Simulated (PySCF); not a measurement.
These 6 structures share the formula C6H12. Method: PySCF, PBE0-D3(BJ)/def2-SVP geometry optimisation, gas phase. Energies are electronic, without zero-point or thermal terms, for one conformer each. No frequencies were run at this level. Point groups hold within 0.08 Å.

Problem. Order them by energy at this level, lowest first, and give relative energies in kcal/mol.
A. `[CH3:1][CH2:2][CH:3]=[C:4]([CH3:5])[CH3:6]` with C1–C2–C3–C4 -113°
B. 3,3-dimethyl-1-butene (`CC(C=C)(C)C`)
C. `[CH3:1]/[CH:2]=[C:3](/[CH3:4])[CH2:5][CH3:6]` with C2–C3–C5–C6 -96°
D. `[CH2:1]=[CH:2][C@H:3]([CH3:4])[CH2:5][CH3:6]` with C1–C2–C3–C4 -117°, C2–C3–C5–C6 -62°
E. `[CH2:1]=[CH:2][CH2:3][CH:4]([CH3:5])[CH3:6]` with C1–C2–C3–C4 -122°, C2–C3–C4–C5 62° (4-methyl-1-pentene)
F. `[CH3:1][CH:2]([CH3:3])[CH:4]1[CH2:5][CH2:6]1` with C1–C2–C4–C5 -82°

Solution. A (0.0), C (0.3), B (3.9), F (4.0), E (4.1), D (4.3).

Neighbours under 2.5 kcal/mol apart (CCC=C(C)C and C/C=C(/C)CC; C=CC(C)(C)C and CC(C)C1CC1; CC(C)C1CC1 and C=CCC(C)C; C=CCC(C)C and C=C[C@H](C)CC) can change places with a better method, another conformer or zero-point energy.

| SMILES | E (Eh) | E rel (kcal/mol) | dipole (D) | point group | A, B, C (MHz) |
| --- | --- | --- | --- | --- | --- |
| CCC=C(C)C | -235.40129 | 0.0 | 0.29 | C1 | 6455, 1884, 1627 |
| C/C=C(/C)CC | -235.40073 | 0.3 | 0.21 | C1 | 3983, 2812, 1860 |
| C=CC(C)(C)C | -235.39515 | 3.9 | 0.35 | Cs | 4423, 2690, 2635 |
| CC(C)C1CC1 | -235.39498 | 4.0 | 0.05 | Cs | 5712, 2604, 1985 |
| C=CCC(C)C | -235.39478 | 4.1 | 0.37 | C1 | 6835, 1968, 1696 |
| C=C[C@H](C)CC | -235.39437 | 4.3 | 0.31 | C1 | 3763, 2991, 1848 |

Problem. How do the relative energies change in single points at PBE0/pcSseg-1 (no added dispersion term) on the same geometries?

Solution. 
```
       SMILES  PBE0-D3(BJ)/def2-SVP (kcal/mol)  PBE0/pcSseg-1 (kcal/mol)  shift
    CCC=C(C)C                              0.0                       0.0    0.0
  C/C=C(/C)CC                              0.3                       0.6   +0.3
  C=CC(C)(C)C                              3.9                       3.6   -0.3
   CC(C)C1CC1                              4.0                       5.3   +1.3
    C=CCC(C)C                              4.1                       3.9   -0.2
C=C[C@H](C)CC                              4.3                       4.1   -0.2
```

Each column counts from its own lowest isomer. The lowest isomer stays, but the order above it changes; the largest shift is 1.3 kcal/mol.

Wall times with 18 atoms in the input: PBE0/pcSseg-1 NMR shielding (6 runs), 14 to 29 s each; PBE0-D3(BJ)/def2-SVP geometry optimisation (6 runs), 29 to 64 s each. They ran on one thread of Arm Neoverse V1 (where recorded). The times give a sense of scale, and aren't a controlled comparison. Some hosts were shared with other jobs.
